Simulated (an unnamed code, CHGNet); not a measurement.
**Cubic BN: enthalpy of formation by level of theory**

No measured value is used here. Values are from static energies, with no zero-point or thermal part. For the unnamed code's rows, a second code gives values lower by about 0.08 eV per N atom, so small gaps between levels or to CHGNet's row should not be over-read.

```tsv
level (code)	value (eV/atom)
CHGNet 0.3.0	-1.389
LDA (unnamed code)	-1.560
PBE (unnamed code)	-1.174
PBE-D4 (unnamed code)	-1.296
r²SCAN (unnamed code)	-1.320
r²SCAN-D4 (unnamed code)	-1.373
PBE0 (unnamed code)	-1.290
```

CHGNet 0.3.0: a reference is a gas molecule, outside the model's training data. CHGNet 0.3.0: the energies of CHGNet 0.3.0 can hold anion corrections fitted to measured formation enthalpies. CHGNet 0.3.0, LDA, PBE, PBE-D4, r²SCAN, r²SCAN-D4, PBE0: an element's reference phase differs from the standard state of thermochemical tables. Values are at the level's own relaxed cell; PBE0 at the r²SCAN cell. The unnamed code's density-functional and Hartree–Fock values are scalar-relativistic unless marked +SOC, with PAW data made under PBE.

Machine-learned potentials (CHGNet 0.3.0) are trained on DFT data: a solid inside that data is no test of them.

The unnamed code is a first-principles code.
